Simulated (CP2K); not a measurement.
**[CF2]+ (SMILES F[C+]F) at U-revPBE-D3(BJ)/TZV2P-MOLOPT-PBE-GTH (core potential)**

Aim: the vertical doublet–quartet gap of [CF2]+ at U-revPBE-D3(BJ)/TZV2P-MOLOPT-PBE-GTH (core potential), from 2 runs. 

Program for the calculation: CP2K 2026.2.

1 further run of the same task is left out (set aside as unsound or not needed).

### Step 1. The system as given

[CF2]+: 3 atoms, total charge +1, spin state doublet. As SMILES, `F[C+]F`. Geometry: relaxed at PBE0-D4/def2-TZVP.

Bond lengths: F1–C2 1.214 Å, C2–F3 1.214 Å. Angles: F1–C2–F3 124.6°.

### Step 2. A single-point energy at U-revPBE-D3(BJ)/TZV2P-MOLOPT-PBE-GTH (core potential)

mol.inp

```
&global
 project mol
 run_type ENERGY
 print_level MEDIUM
&end global

&force_eval
 method QUICKSTEP
 &dft
  basis_set_file_name BASIS_MOLOPT_UZH
  potential_file_name POTENTIAL_UZH
  charge 1
  multiplicity 2
  uks T
  &qs
   method GPW
   eps_default 1.0E-10
  &end qs
  &mgrid
   cutoff 400
   rel_cutoff 50
   ngrids 4
  &end mgrid
  &poisson
   periodic NONE
   poisson_solver MULTIPOLE
  &end poisson
  &scf
   scf_guess ATOMIC
   eps_scf 1.0E-05
   max_scf 40
   &ot
    minimizer DIIS
    preconditioner FULL_ALL
   &end ot
   &outer_scf
    eps_scf 1.0E-05
    max_scf 2
   &end outer_scf
  &end scf
  &xc
   &xc_functional
    &pbe
     parametrization REVPBE
    &end pbe
   &end xc_functional
   &vdw_potential
    potential_type PAIR_POTENTIAL
    &pair_potential
     type DFTD3(BJ)
     parameter_file_name dftd3.dat
     reference_functional revPBE
     r_cutoff 15
    &end pair_potential
   &end vdw_potential
  &end xc
  &print
   &moments
    periodic F
    reference COM
    max_moment 1
   &end moments
   &mo_cubes
    nlumo 2
    nhomo -1
    write_cube F
   &end mo_cubes
   &hirshfeld OFF
   &end hirshfeld
  &end print
 &end dft
 &subsys
  &cell
   abc 8 8.7 7.8
   periodic NONE
  &end cell
  &coord
   F      0.379110     0.972980     0.316190
   C      0.275710    -0.221360     0.127270
   F     -0.654830    -0.751620    -0.443470
  &end coord
  &topology
   &center_coordinates
   &end center_coordinates
  &end topology
  &kind F
   basis_set TZV2P-MOLOPT-PBE-GTH-q7
   potential GTH-PBE-q7
  &end kind
  &kind C
   basis_set TZV2P-MOLOPT-PBE-GTH-q4
   potential GTH-PBE-q4
  &end kind
 &end subsys
&end force_eval
```

Launch:

```bash
OMP_NUM_THREADS=1 cp2k.psmp -i mol.inp -o mol.out
```

What it wrote:

```text
CP2K| version string:                                       CP2K version 2026.2
 CP2K| Input file name                                                   mol.inp

 GLOBAL| Basis set file name                                    BASIS_MOLOPT_UZH
 GLOBAL| Potential file name                                       POTENTIAL_UZH
 GLOBAL| Coordinate file name                                      __STD_INPUT__
 GLOBAL| Method name                                                        CP2K
 GLOBAL| Project name                                                        mol
 GLOBAL| Run type                                                         ENERGY
 GLOBAL| FFT library                                                       FFTW3
 GLOBAL| Diagonalization library                                       ScaLAPACK
 GLOBAL| Global print level                                               MEDIUM
 GLOBAL| Total number of message passing processes                             1
 GLOBAL| Number of threads for this process                                    1
 GLOBAL| CPU model name                     Intel(R) Xeon(R) Processor @ 2.70GHz

 CELL| Volume [angstrom^3]:                                           542.880000
 CELL| Vector a [angstrom]:       8.000     0.000     0.000   |a| =     8.000000
 CELL| Vector b [angstrom]:       0.000     8.700     0.000   |b| =     8.700000
 CELL| Vector c [angstrom]:       0.000     0.000     7.800   |c| =     7.800000
 CELL| Angle (b,c), alpha [degree]:                                    90.000000
 CELL| Angle (a,c), beta  [degree]:                                    90.000000
 CELL| Angle (a,b), gamma [degree]:                                    90.000000
 CELL| Numerically orthorhombic:                                             YES
 CELL| Periodicity                                                          NONE

 GENERATE|  Preliminary Number of Bonds generated:                             0
 GENERATE|  Achieved consistency in connectivity generation.

 PW_GRID| Information for grid number                                          1
 PW_GRID| Cutoff [a.u.]                                                     42.1
 PW_GRID| spherical cutoff:                                                   NO
 PW_GRID|   Bounds   1              0      49                Points:          50
 PW_GRID|   Bounds   2              0      49                Points:          50
 PW_GRID|   Bounds   3              0      49                Points:          50
 PW_GRID| Volume element (a.u.^3)  0.2931E-01     Volume (a.u.^3)      3663.5359
 PW_GRID| Grid span                                                    HALFSPACE

 DFT| Spin unrestricted (spin-polarized) Kohn-Sham calculation               UKS
 DFT| Multiplicity                                                             2
 DFT| Number of spin states                                                    2
 DFT| Charge                                                                   1
 DFT| Self-interaction correction (SIC)                                       NO
 DFT| Cutoffs: density                                              1.000000E-10
 DFT|          gradient                                             1.000000E-10
 DFT|          tau                                                  1.000000E-10
 DFT|          cutoff_smoothing_range                               0.000000E+00
 DFT| XC density smoothing                                                  NONE
 DFT| XC derivatives                                                          PW

 FUNCTIONAL| PBE:

 vdW POTENTIAL|                                                   Pair Potential
 vdW POTENTIAL|          DFT-D3 (Version 3.1)
 vdW POTENTIAL|          Potential Form: S. Grimme et al, JCP 132: 154104 (2010)
 vdW POTENTIAL|          BJ Damping: S. Grimme et al, JCC 32: 1456 (2011)
 vdW POTENTIAL|          Cutoff Radius [Bohr]:                             28.35
 vdW POTENTIAL|          s6 Scaling Factor:                               1.0000
 vdW POTENTIAL|          a1 Damping Factor:                               0.5238
 vdW POTENTIAL|          s8 Scaling Factor:                               2.3550
 vdW POTENTIAL|          a2 Damping Factor:                               3.5016
 vdW POTENTIAL|          Cutoff for CN calculation:                   0.1000E-05

 QS| Method:                                                                 GPW
 QS| Density plane wave grid type                        NON-SPHERICAL FULLSPACE
 QS| Number of grid levels:                                                    4
 QS| Density cutoff [a.u.]:                                                200.0
 QS| Multi grid cutoff [a.u.]: 1) grid level                               200.0
 QS|                           2) grid level                                66.7
 QS|                           3) grid level                                22.2
 QS|                           4) grid level                                 7.4
 QS| Grid level progression factor:                                          3.0
 QS| Relative density cutoff [a.u.]:                                        25.0
 QS| Interaction thresholds: eps_pgf_orb:                                1.0E-05
 QS|                         eps_filter_matrix:                          0.0E+00
 QS|                         eps_core_charge:                            1.0E-12
 QS|                         eps_rho_gspace:                             1.0E-10
 QS|                         eps_rho_rspace:                             1.0E-10
 QS|                         eps_gvg_rspace:                             1.0E-05
 QS|                         eps_ppl:                                    1.0E-02
[... 145 lines left out ...]
  Step     Update method      Time    Convergence         Total energy    Change
[... 1 line left out ...]
  Decoupling Energy:                                               0.1087615562
[... 1 line left out ...]
  Decoupling Energy:                                               0.1079702016
[... 1 line left out ...]
  Decoupling Energy:                                               0.1052644973
[... 1 line left out ...]
  Decoupling Energy:                                               0.1046093165
[... 1 line left out ...]
  Decoupling Energy:                                               0.1044392743
[... 1 line left out ...]
  Decoupling Energy:                                               0.1042042630
[... 1 line left out ...]
  Decoupling Energy:                                               0.1040832564
[... 1 line left out ...]
  Decoupling Energy:                                               0.1041503241
[... 1 line left out ...]
  Decoupling Energy:                                               0.1040488580
[... 1 line left out ...]
  Decoupling Energy:                                               0.1041025160
[... 1 line left out ...]
  Decoupling Energy:                                               0.1040809246
[... 1 line left out ...]
  Decoupling Energy:                                               0.1040736956
[... 1 line left out ...]
  Decoupling Energy:                                               0.1040822562
[... 1 line left out ...]
  Decoupling Energy:                                               0.1040787539
[... 1 line left out ...]
  Decoupling Energy:                                               0.1040806169
[... 1 line left out ...]
  Decoupling Energy:                                               0.1040807177
    16 OT DIIS     0.15E+00    2.1     0.00006565       -53.7285695248 -3.79E-06
  Decoupling Energy:                                               0.1040813357
    17 OT DIIS     0.15E+00    2.8     0.00003945       -53.7285711708 -1.65E-06
  Decoupling Energy:                                               0.1040814743
    18 OT DIIS     0.15E+00    2.9     0.00002488       -53.7285717675 -5.97E-07
  Decoupling Energy:                                               0.1040815910
    19 OT DIIS     0.15E+00    2.9     0.00001615       -53.7285720042 -2.37E-07
  Decoupling Energy:                                               0.1040815129
    20 OT DIIS     0.15E+00    2.8     0.00000869       -53.7285721200 -1.16E-07

  *** SCF run converged in    20 steps ***

  Electronic density on regular grids:        -17.0000001272       -0.0000001272
  Core density on regular grids:               17.9999999995       -0.0000000005
  Total charge density on r-space grids:        0.9999998723
  Total charge density g-space grids:           0.9999998723

  Overlap energy of the core charge distribution:               0.00000026019474
  Self energy of the core charge distribution:               -142.03827519176241
  Core Hamiltonian energy:                                     39.87114889152458
  Hartree energy:                                              59.14606011093630
  Exchange-correlation energy:                                -10.70560499164285
  Dispersion energy:                                           -0.00190119928957

  Total energy:                                               -53.72857212003919

  outer SCF iter =    1 RMS gradient =   0.87E-05 energy =        -53.7285721200
  outer SCF loop converged in   1 iterations or   20 steps

  Integrated spin density:                                          1.0000000047
  Integrated absolute spin density:                                 1.0436775601
  Ideal and single determinant S**2 :                    0.750000       0.753412

 !-----------------------------------------------------------------------------!
                     Mulliken Population Analysis

 #  Atom  Element  Kind  Atomic population (alpha,beta) Net charge  Spin moment
       1     F        1         3.534793     3.462762     0.002445     0.072031
       2     C        2         1.930330     1.074038     0.995632     0.856292
       3     F        1         3.534877     3.463200     0.001922     0.071677
 # Total charge and spin        9.000000     8.000000     1.000000     1.000000

 !-----------------------------------------------------------------------------!

 ELECTRIC/MAGNETIC MOMENTS
  Reference Point [Bohr]              7.74661177      8.06960551      7.45658034
  Charges
    Electronic=    -17.00000000    Core=    18.00000000    Total=     1.00000000
  Dipoles are based on the traditional operator.
  Dipole moment [Debye]
    X=  0.6650749E+00 Y= -0.5352798E+00 Z=  0.3067978E+00  Total=      0.9071792

  Eigenvalues of the occupied subspace spin            1
 ---------------------------------------------
      -1.63893083     -1.58296108     -0.99985052     -0.93470732
      -0.88169389     -0.87978186     -0.78959082     -0.77312985
      -0.62889458
 Fermi Energy [eV] :  -17.113092

  Eigenvalues of the occupied subspace spin            2
 ---------------------------------------------
      -1.63035647     -1.57467450     -0.98707903     -0.92256345
      -0.87290501     -0.84459060     -0.78881671     -0.76479410
 Fermi Energy [eV] :  -20.811106

  Using OT eigensolver for additional unoccupied orbitals spin            1
  Lowest Eigenvalues of the unoccupied subspace spin            1
 -----------------------------------------------------
 WARNING : did not converge in ot_eigensolver
 number of iterations          299  exceeded maximum
 current gradient / target gradient   4.4181530268243170E-005  /    1.0000000000000001E-005
      -0.47539395     -0.20798515

  Using OT eigensolver for additional unoccupied orbitals spin            2
  Lowest Eigenvalues of the unoccupied subspace spin            2
 -----------------------------------------------------
 OT| Eigensolver reached convergence in 255 iterations
      -0.51108991     -0.43521793

 HOMO - LUMO gap [eV] :    4.176964
 HOMO - LUMO gap [eV] :    6.903642

 ENERGY| Total FORCE_EVAL ( QS ) energy [hartree]            -53.728572120039189

 MEMORY| Estimated peak process memory [MiB]                                 691

 -------------------------------------------------------------------------------
 ----                             MULTIGRID INFO                            ----
 -------------------------------------------------------------------------------
 count for grid        1:          18661          cutoff [a.u.]          200.00
 count for grid        2:           8532          cutoff [a.u.]           66.67
 count for grid        3:           4628          cutoff [a.u.]           22.22
 count for grid        4:           1083          cutoff [a.u.]            7.41
 total gridlevel count  :          32904

 -------------------------------------------------------------------------------
 -                                                                             -
 -                                T I M I N G                                  -
 -                                                                             -
 -------------------------------------------------------------------------------
 SUBROUTINE                       CALLS  ASD         SELF TIME        TOTAL TIME
                                MAXIMUM       AVERAGE  MAXIMUM  AVERAGE  MAXIMUM
 CP2K                                 1  1.0    0.029    0.029   50.559   50.559
 qs_energies                          1  2.0    0.000    0.000   50.120   50.120
 scf_env_do_scf                       1  3.0    0.000    0.000   45.762   45.762
 scf_env_do_scf_inner_loop           20  4.0    0.003    0.003   43.915   43.915
 qs_ks_update_qs_env                 21  5.0    0.000    0.000   38.042   38.042
 rebuild_ks_matrix                   20  6.0    0.000    0.000   38.039   38.039
 qs_ks_build_kohn_sham_matrix        20  7.0    0.007    0.007   38.039   38.039
 qs_vxc_create                       20  8.0    0.001    0.001   29.990   29.990
 xc_vxc_pw_create                    20  9.0    0.780    0.780   29.989   29.989
 fft_wrap_pw1pw2                    671 10.4    0.020    0.020   28.647   28.647
 fft_wrap_pw1pw2_200                425 11.9    0.687    0.687   27.858   27.858
 xc_pw_derive                       240 11.0    0.006    0.006   18.875   18.875
 xc_rho_set_and_dset_create          20 10.0    0.736    0.736   15.207   15.207
 xc_pw_divergence                    40 10.0    0.004    0.004   13.315   13.315
 fft3d_s                            672 12.3   12.681   12.681   12.698   12.698
 -------------------------------------------------------------------------------

 -------------------------------------------------------------------------------
```

Wall time 52 s (1 thread of Intel Xeon at 2.70GHz, shared host); peak memory 0.67 GiB.

(Part 1 of 2 ends here.)
